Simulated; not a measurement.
1T (CdI2-type) SnS2, treated with r²SCAN (plane waves, PAW).

Run with plane-wave cutoff 600 eV, 12×12×6 k mesh (along the axes of the cell as run), finite displacements, scalar-relativistic PAW data made under PBE.

Cell (relaxed at this level):

Space group P-3m1 (No. 164); a = b = 3.673 Å, c = 6.274 Å, α = β = 90.00°, γ = 120.00°

```tsv
atom	site	symmetry	x	y	z
Sn	1a	-3m.	0.0000	0.0000	0.0000
S	2d	3m.	0.3333	0.6667	0.2330
```

### Question
Estimate the high-frequency dielectric constant (mean over three axes) and static dielectric constant (mean over three axes) that the calculation returns.

### Answer

high-frequency dielectric constant (mean over three axes): 6.13
static dielectric constant (mean over three axes): 12.3

Note: the cell comes from a level without a dispersion term, which matters for the spacing of layers, chains or molecules; the cell has widely spaced layers and the level no dispersion term, so their spacing and the moduli can rest on weak binding.

Spin–orbit coupling is not included.

The program is a code for electronic structure.
